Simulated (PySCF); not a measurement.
Constitutional and geometric isomers with formula C3H6O. Gas-phase values, no solvent. One relaxed conformer stands for each flexible species; it need not be the lowest. Strings in code marks are SMILES.

The numbers are results of PBE-D3(BJ)/def2-TZVP // B3LYP-D3(BJ)/def2-TZVP (PySCF), not measurements. Excitations are Tamm–Dancoff values on a coarser integration grid. The basis has no diffuse functions, so Rydberg states are missing or too high.

```json
[
 {"species": "`CC(C)=O`", "T1 excitation (TDA) (eV)": "3.70", "S1 excitation (TDA) (eV)": "4.33", "S1 oscillator strength": "0.000"},
 {"species": "`C1CCO1`", "T1 excitation (TDA) (eV)": "5.90", "S1 excitation (TDA) (eV)": "6.15", "S1 oscillator strength": "0.017"},
 {"species": "`C/C=C/O` (C–C–O–H torsion 180°)", "T1 excitation (TDA) (eV)": "4.25", "S1 excitation (TDA) (eV)": "5.25", "S1 oscillator strength": "0.000"},
 {"species": "`C/C=C\\O` (C–C–O–H torsion 0°)", "T1 excitation (TDA) (eV)": "4.42", "S1 excitation (TDA) (eV)": "5.24", "S1 oscillator strength": "0.000"},
 {"species": "`C=COC` (C–C–O–C torsion 0°)", "T1 excitation (TDA) (eV)": "4.51", "S1 excitation (TDA) (eV)": "6.35", "S1 oscillator strength": "0.034"},
 {"species": "`C1C(C1)O` (H–O–C–C torsion 37°)", "T1 excitation (TDA) (eV)": "5.80", "S1 excitation (TDA) (eV)": "6.03", "S1 oscillator strength": "0.011"}
]
```
